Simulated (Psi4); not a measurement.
# CH4BS (SMILES [BH]SC): UTPSSh/def2-SVPD

Aim: the energy change on altering one bond length of CH4BS at UTPSSh/def2-SVPD, from 2 runs. The job is set up through a Python script.

The results are computed with Psi4 1.11.

### Step 1. Starting point

The species is CH4BS (7 atoms), meant as a doublet with charge 0. SMILES: `[BH]SC`. Geometry: relaxed at GFN2-xTB. This is one conformer, not always the lowest.

Bond lengths: B1–S2 1.700 Å, S2–C3 1.866 Å, B1–H4 1.157 Å, C3–H5 1.084 Å, C3–H6 1.084 Å, C3–H7 1.084 Å. Angles: B1–S2–C3 105.5°, S2–B1–H4 128.1°, S2–C3–H5 108.9°, S2–C3–H6 109.2°, S2–C3–H7 106.8°, H5–C3–H6 110.8°, H5–C3–H7 110.4°, H6–C3–H7 110.6°.

### Step 2. A single-point energy at UTPSSh/def2-SVPD

File run.py:

```python
import psi4

psi4.set_memory(1600000000)
psi4.set_num_threads(1)
psi4.core.set_output_file('psi4.out', False)

m = psi4.geometry("""
0 2
B     -1.704520    -0.370370    -0.327470
S     -0.280580    -0.951870     0.395930
C      1.000390     0.374800     0.113830
H     -2.739450    -0.884260    -0.381960
H      1.216570     0.433990    -0.947150
H      0.621480     1.320500     0.483530
H      1.886100     0.077210     0.663290
symmetry c1
""")

options = {'basis': 'def2-SVPD', 'reference': 'uks', 'puream': True, 'e_convergence': 1e-09, 'd_convergence': 1e-08, 'scf_type': 'pk', 'dft_radial_points': 99, 'dft_spherical_points': 590, 'maxiter': 200}
psi4.set_options(options)

e_tot, wfn = psi4.energy('tpssh', return_wfn=True)
psi4.oeprop(wfn, 'LOWDIN_CHARGES', 'WIBERG_LOWDIN_INDICES', 'DIPOLE')
print('E =', round(e_tot, 9))
```

On the command line:

```console
$ python run.py
```

psi4.out:

```text
[...]
  Running in c1 symmetry.
[...]
  Nuclear repulsion =   87.016693227217090
[...]
  Multiplicity = 2
[...]
  Nalpha       = 16
  Nbeta        = 15
[...]
    Number of basis functions: 99
[...]
   @UKS iter   1:  -463.16422716706052   -2.46548e-01   5.76136e-03 ADIIS/DIIS
[...]
   @UKS iter  13:  -463.35948014338646   -3.63798e-12   4.82588e-09 DIIS
[...]
   @S^2 Observed:                7.564113339E-01
[...]
    Orbital Energies [Eh]
    ---------------------
    Alpha Occupied:
       1A    -88.724945     2A    -10.168036     3A     -7.888268
       4A     -6.731709     5A     -5.843901     6A     -5.839705
       7A     -5.837975     8A     -0.771718     9A     -0.651120
      10A     -0.470625    11A     -0.428878    12A     -0.428098
      13A     -0.368395    14A     -0.336045    15A     -0.278400
      16A     -0.189128
    Alpha Virtual:
      17A     -0.063126    18A      0.006833    19A      0.018284
      20A      0.041592    21A      0.052766    22A      0.053485
      23A      0.074371    24A      0.086063    25A      0.104532
[...]
  @UKS Final Energy:  -463.35948014338646
   => Energetics <=
    Nuclear Repulsion Energy =             87.0166932272170897
    One-Electron Energy =                -808.4937689373600733
    Two-Electron Energy =                 291.2200469985658629
    DFT Exchange-Correlation Energy =     -33.1024514318092784
    Empirical Dispersion Energy =           0.0000000000000000
    VV10 Nonlocal Energy =                  0.0000000000000000
    Total Energy =                       -463.3594801433864632
[...]
 Multipole Moments:
 ------------------------------------------------------------------------------------
     Multipole            Electronic (a.u.)      Nuclear  (a.u.)        Total (a.u.)
 ------------------------------------------------------------------------------------
 L = 1.  Multiply by 2.5417464519 to convert [e a0] to [Debye]
 Dipole X            :         -2.6701606            3.2462323            0.5760717
 Dipole Y            :         -2.3239068            2.6061593            0.2822525
 Dipole Z            :          0.3667662           -0.3377306            0.0290356
 Magnitude           :                                                    0.6421589
[...]
```

On the terminal:

```text
E = -463.359480143
```

Run time: 51 s. Hardware: 1 thread of Intel Xeon 6975P-C (Granite Rapids), shared host; peak memory 0.77 GiB.

### Step 3. The distorted shape

File calc.py:

```python
import psi4

psi4.set_memory('1600 MB')
psi4.set_num_threads(1)
psi4.core.set_output_file('run.log', False)

molecule = psi4.geometry("""
0 2
B     -1.918127    -0.283138    -0.435988
S     -0.280580    -0.951870     0.395930
C      1.000390     0.374800     0.113830
H     -2.953057    -0.797028    -0.490478
H      1.216570     0.433990    -0.947150
H      0.621480     1.320500     0.483530
H      1.886100     0.077210     0.663290
symmetry c1
no_reorient
no_com
""")

psi4.set_options({
    'basis': 'def2-SVPD',
    'reference': 'uks',
    'puream': True,
    'e_convergence': 1e-09,
    'd_convergence': 1e-08,
    'scf_type': 'pk',
    'dft_radial_points': 99,
    'dft_spherical_points': 590,
    'maxiter': 200,
})

E, wfn = psi4.energy('tpssh', molecule=molecule, return_wfn=True)
psi4.oeprop(wfn, 'QUADRUPOLE', 'LOWDIN_CHARGES', 'MAYER_INDICES')
print(f'total energy {E:.8f} hartree = {E * 27.211386:.5f} eV')
for k, v in sorted(psi4.core.scalar_variables().items()):
    print(f'{k:45s} {v:18.10f}')
```

On the command line:

```console
$ python calc.py
```

run.log:

```text
[...]
  Running in c1 symmetry.
[...]
  Nuclear repulsion =   82.941326744877088
[...]
  Multiplicity = 2
[...]
  Nalpha       = 16
  Nbeta        = 15
[...]
    Number of basis functions: 99
[...]
   @UKS iter   1:  -463.17684070653036   -4.45572e-01   5.52490e-03 ADIIS/DIIS
[...]
   @UKS iter  13:  -463.34579784414615   -3.92220e-12   5.62315e-09 DIIS
[...]
   @S^2 Observed:                7.564776143E-01
[...]
    Orbital Energies [Eh]
    ---------------------
    Alpha Occupied:
       1A    -88.725257     2A    -10.166645     3A     -7.884638
       4A     -6.767931     5A     -5.840829     6A     -5.837188
       7A     -5.833609     8A     -0.755267     9A     -0.629454
      10A     -0.474447    11A     -0.427207    12A     -0.424263
      13A     -0.365485    14A     -0.321614    15A     -0.256073
      16A     -0.202666
    Alpha Virtual:
      17A     -0.084416    18A      0.005854    19A      0.016981
      20A      0.030313    21A      0.056178    22A      0.058232
      23A      0.071338    24A      0.084718    25A      0.088052
[...]
  @UKS Final Energy:  -463.34579784414615
   => Energetics <=
    Nuclear Repulsion Energy =             82.9413267448770881
    One-Electron Energy =                -800.4596146912007271
    Two-Electron Energy =                 287.2047455713084787
    DFT Exchange-Correlation Energy =     -33.0322554691309804
    Empirical Dispersion Energy =           0.0000000000000000
    VV10 Nonlocal Energy =                  0.0000000000000000
    Total Energy =                       -463.3457978441461478
[...]
 Multipole Moments:
 ------------------------------------------------------------------------------------
     Multipole            Electronic (a.u.)      Nuclear  (a.u.)        Total (a.u.)
 ------------------------------------------------------------------------------------
 L = 1.  Multiply by 2.5417464519 to convert [e a0] to [Debye]
 Dipole X            :         14.1806609          -13.8072499            0.3734110
 Dipole Y            :         25.5864460          -25.2507813            0.3356647
 Dipole Z            :         -8.6518156            8.5927963           -0.0590192
 Magnitude           :                                                    0.5055589
 L = 2.  Multiply by 1.3450342976 to convert [e a0^2] to [Debye ang]
 Quadrupole XX       :       -160.8570854          142.1445851          -18.7125002
 Quadrupole XY       :        -45.9245505           46.7320244            0.8074739
[...]
```

On the terminal:

```text
total energy -463.34579784 hartree = -12608.28136 eV
CURRENT ENERGY                                   -463.3457978441
CURRENT REFERENCE ENERGY                         -463.3457978441
DD SOLVATION ENERGY                                 0.0000000000
DFT FUNCTIONAL TOTAL ENERGY                      -463.3457978441
DFT TOTAL ENERGY                                 -463.3457978441
DFT VV10 ENERGY                                     0.0000000000
DFT XC ENERGY                                     -33.0322554691
GRID ELECTRONS ALPHA                               16.0000001704
GRID ELECTRONS BETA                                15.0000001486
GRID ELECTRONS TOTAL                               31.0000003190
NUCLEAR REPULSION ENERGY                           82.9413267449
ONE-ELECTRON ENERGY                              -800.4596146912
PCM POLARIZATION ENERGY                             0.0000000000
PE ENERGY                                           0.0000000000
SCF ITERATION ENERGY                             -463.3457978441
SCF ITERATIONS                                     13.0000000000
SCF TOTAL ENERGY                                 -463.3457978441
TWO-ELECTRON ENERGY                               287.2047455713
XC GRID RADIAL POINTS                              99.0000000000
XC GRID SPHERICAL POINTS                          590.0000000000
XC GRID TOTAL POINTS                           392999.0000000000
```

Run time: 50 s. Hardware: 1 thread of Intel Xeon 6975P-C (Granite Rapids), shared host; peak memory 0.77 GiB.

### Step 4. Results

At UTPSSh/def2-SVPD:

| quantity | value |
| --- | --- |
| first shape: total energy | -463.35948 Eh |
| first shape: dipole moment | 1.63 D |
| first shape: HOMO energy (highest over α and β) | -5.15 eV |
| first shape: LUMO energy (lowest over α and β) | -2.18 eV |
| first shape: ⟨S²⟩ | 0.756 |
| distorted shape: total energy | -463.34580 Eh |
| distorted shape: dipole moment | 1.29 D |
| distorted shape: HOMO energy (highest over α and β) | -5.51 eV |
| distorted shape: LUMO energy (lowest over α and β) | -2.34 eV |
| distorted shape: ⟨S²⟩ | 0.756 |
| energy change with the B1–S2 bond stretched from 1.700 to 1.955 Å | 0.372 eV |

In words: With the B1–S2 bond stretched from 1.700 to 1.955 Å the energy rises by 0.37 eV (35.9 kJ/mol). The first shape isn't relaxed at this level, so the change isn't measured from a minimum.
